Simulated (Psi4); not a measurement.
**BH2 (boron dihydride) at UBLYP/def2-TZVPPD**

What is the vertical ionisation energy of BH2 (boron dihydride) at UBLYP/def2-TZVPPD? 

Program for the calculation: Psi4 1.11.

1 further run of the same task is left out (set aside as unsound or not needed).

## (1) The structure to begin with

BH2: 3 atoms, total charge 0, spin state doublet. SMILES: `[BH2]`. The shape is that of a PBE0-D4/def2-TZVP optimisation.

Bond lengths: B1–H2 1.191 Å, B1–H3 1.191 Å. Angles: H2–B1–H3 129.4°.

## (2) Energy and gradient at UBLYP/def2-TZVPPD

input.inp

```
memory 2200 mb

molecule system {
  0 2
  B
  H 1 1.191276
  H 1 1.191277 2 129.39731
  units angstrom
  symmetry c1
  no_reorient
  no_com
}

set {
  basis                def2-TZVPPD
  reference            uks
  puream               true
  e_convergence        1e-09
  d_convergence        1e-08
  scf_type             pk
  dft_radial_points    99
  dft_spherical_points 590
  maxiter              100
}

E, wfn = gradient("blyp", return_wfn=True)
oeprop(wfn, "QUADRUPOLE", "DIPOLE", "WIBERG_LOWDIN_INDICES", title="BLYP")
```

Started as:

```sh
$ psi4 -n 1 input.inp input.out
```

input.out:

```text
[...]
  Running in c1 symmetry.
[...]
  Nuclear repulsion =    4.687774114659945
[...]
  Multiplicity = 2
[...]
  Nalpha       = 4
  Nbeta        = 3
[...]
    Number of basis functions: 71
[...]
   @UKS iter   1:   -25.85725476394806   -3.56932e-01   3.99434e-03 ADIIS/DIIS
[...]
   @UKS iter   9:   -25.92078462621340   -4.11404e-12   2.69358e-09 DIIS
[...]
   @S^2 Observed:                7.514031741E-01
[...]
    Orbital Energies [Eh]
    ---------------------
    Alpha Occupied:
       1A     -6.578191     2A     -0.451595     3A     -0.334053
       4A     -0.174664
    Alpha Virtual:
       5A     -0.119236     6A      0.001000     7A      0.061452
       8A      0.066985     9A      0.085589    10A      0.085975
      11A      0.102335    12A      0.110310    13A      0.114263
      14A      0.129236    15A      0.168171    16A      0.203623
      17A      0.229921    18A      0.260674    19A      0.271316
      20A      0.278868    21A      0.284335    22A      0.343775
      23A      0.353896    24A      0.451491    25A      0.484256
[...]
  @UKS Final Energy:   -25.92078462621340
   => Energetics <=
    Nuclear Repulsion Energy =              4.6877741146599448
    One-Electron Energy =                 -42.9462800203694286
    Two-Electron Energy =                  17.0443538651531341
    DFT Exchange-Correlation Energy =      -4.7066325856570526
    Empirical Dispersion Energy =           0.0000000000000000
    VV10 Nonlocal Energy =                  0.0000000000000000
    Total Energy =                        -25.9207846262134041
[...]
  -Total Gradient:
     Atom            X                  Y                   Z
    ------   -----------------  -----------------  -----------------
       1        0.000340136443     0.000160334721    -0.000000000010
       2       -0.000244445285     0.000077673131     0.000000000005
       3       -0.000095477860    -0.000237907023     0.000000000005
[...]
 Multipole Moments:
 ------------------------------------------------------------------------------------
     Multipole            Electronic (a.u.)      Nuclear  (a.u.)        Total (a.u.)
 ------------------------------------------------------------------------------------
 L = 1.  Multiply by 2.5417464519 to convert [e a0] to [Debye]
 Dipole X            :          0.6309973           -0.7973874           -0.1663901
 Dipole Y            :          0.2982879           -0.3769453           -0.0786574
 Dipole Z            :          0.0000000            0.0000000            0.0000000
 Magnitude           :                                                    0.1840452
 L = 2.  Multiply by 1.3450342976 to convert [e a0^2] to [Debye ang]
 Quadrupole XX       :         -9.6409438            2.6848297           -6.9561141
 Quadrupole XY       :          2.3446457           -2.6470537           -0.3024080
[...]
```

Wall time 23 s (1 thread of Intel Xeon at 2.50GHz (Skylake/Cascade Lake), shared host); peak memory 0.61 GiB.

## (3) The singlet cation: a single-point energy at BLYP/def2-TZVPPD

job.json

```json
{
 "schema_name": "qcschema_input",
 "schema_version": 1,
 "molecule": {
  "schema_name": "qcschema_molecule",
  "schema_version": 2,
  "symbols": ["B", "H", "H"],
  "geometry": [0.5009097, -0.31683148, 0.24515417, 0.55193231, 1.91792084, 0.51183232, -1.05286091, -1.60108936, -0.75700539],
  "molecular_charge": 1,
  "molecular_multiplicity": 1,
  "fix_symmetry": "c1"
 },
 "driver": "energy",
 "model": {
  "method": "blyp",
  "basis": "def2-TZVPPD"
 },
 "keywords": {
  "puream": true,
  "e_convergence": 1e-09,
  "d_convergence": 1e-08,
  "scf_type": "pk",
  "dft_radial_points": 99,
  "dft_spherical_points": 590,
  "scf_properties": ["LOWDIN_CHARGES", "MAYER_INDICES", "QUADRUPOLE"]
 }
}
```

Started as:

```sh
$ psi4 --qcschema job.json -n 1 --memory 2200MB
```

stdout:

```text
[...]
  Running in c1 symmetry.
[...]
  Nuclear repulsion =    4.687773208716163
[...]
  Multiplicity = 1
[...]
  Nalpha       = 3
  Nbeta        = 3
[...]
    Number of basis functions: 71
[...]
   @RKS iter   1:   -25.56546835934671   -6.51459e-02   2.31933e-03 ADIIS/DIIS
[...]
   @RKS iter   7:   -25.58711408354373   -4.65384e-10   8.13116e-09 DIIS
[...]
    Orbital Energies [Eh]
    ---------------------
    Doubly Occupied:
       1A     -7.006932     2A     -0.783402     3A     -0.666971
    Virtual:
       4A     -0.485261     5A     -0.442684     6A     -0.191529
       7A     -0.150712     8A     -0.150662     9A     -0.120418
      10A     -0.099771    11A     -0.092967    12A     -0.085199
      13A     -0.073095    14A     -0.071249    15A     -0.009469
      16A      0.013391    17A      0.023962    18A      0.071491
      19A      0.079523    20A      0.089511    21A      0.090025
      22A      0.132531    23A      0.148413    24A      0.219184
      25A      0.240764    26A      0.241975    27A      0.268368
[...]
  @RKS Final Energy:   -25.58711408354373
   => Energetics <=
    Nuclear Repulsion Energy =              4.6877732087161625
    One-Electron Energy =                 -40.4336255628778929
    Two-Electron Energy =                  14.5805011681081744
    DFT Exchange-Correlation Energy =      -4.4217628974901810
    Empirical Dispersion Energy =           0.0000000000000000
    VV10 Nonlocal Energy =                  0.0000000000000000
    Total Energy =                        -25.5871140835437316
[...]
 Multipole Moments:
 ------------------------------------------------------------------------------------
     Multipole            Electronic (a.u.)      Nuclear  (a.u.)        Total (a.u.)
 ------------------------------------------------------------------------------------
 L = 1.  Multiply by 2.5417464519 to convert [e a0] to [Debye]
 Dipole X            :          0.9529166           -0.7658046            0.1871120
 Dipole Y            :         -0.5444700            0.4375592           -0.1069108
 Dipole Z            :         -0.0000000            0.0000000           -0.0000000
 Magnitude           :                                                    0.2155013
 L = 2.  Multiply by 1.3450342976 to convert [e a0^2] to [Debye ang]
 Quadrupole XX       :         -6.0116308            3.1196193           -2.8920115
 Quadrupole XY       :         -3.0540100            2.9510010           -0.1030090
[...]
```

The result, in JSON:

```text
{
 "driver": "energy",
 "model": {
  "method": "blyp",
  "basis": "def2-TZVPPD"
 },
 "success": true,
 "return_result": -25.58711408354373,
 "properties": {
  "calcinfo_nbasis": 71,
  "calcinfo_nmo": 71,
  "calcinfo_nalpha": 3,
  "calcinfo_nbeta": 3,
  "calcinfo_natom": 3,
  "nuclear_repulsion_energy": 4.6877732087161625,
  "return_energy": -25.58711408354373,
  "scf_one_electron_energy": -40.43362556287789,
  "scf_two_electron_energy": 14.580501168108174,
  "scf_xc_energy": -4.421762897490181,
  "scf_dipole_moment": [0.18711200407113615, -0.106910830946217, -4.493409852418552e-11],
  "scf_total_energy": -25.58711408354373,
  "scf_iterations": 7
 }
}
```

Run time: 10 s. Hardware: 1 thread of Intel Xeon at 2.50GHz (Skylake/Cascade Lake), shared host; peak memory 0.61 GiB.

## (4) Results

At UBLYP/def2-TZVPPD:

| quantity | value |
| --- | --- |
| doublet BH2: total energy | -25.92078 Eh |
| doublet BH2: dipole moment | 0.47 D |
| doublet BH2: HOMO energy (highest over α and β) | -4.75 eV |
| doublet BH2: LUMO energy (lowest over α and β) | -3.24 eV |
| doublet BH2: ⟨S²⟩ | 0.751 |
| doublet BH2: largest force on an atom | 0.019 eV/Å |
| singlet cation: total energy | -25.58711 Eh |
| singlet cation: HOMO energy | -18.15 eV |
| singlet cation: LUMO energy | -13.20 eV |
| singlet cation: HOMO–LUMO gap | 4.94 eV |
| vertical ionisation energy (to the singlet cation) | 9.080 eV |

What this shows: Removing an electron at fixed nuclei costs 9.08 eV (876 kJ/mol). 
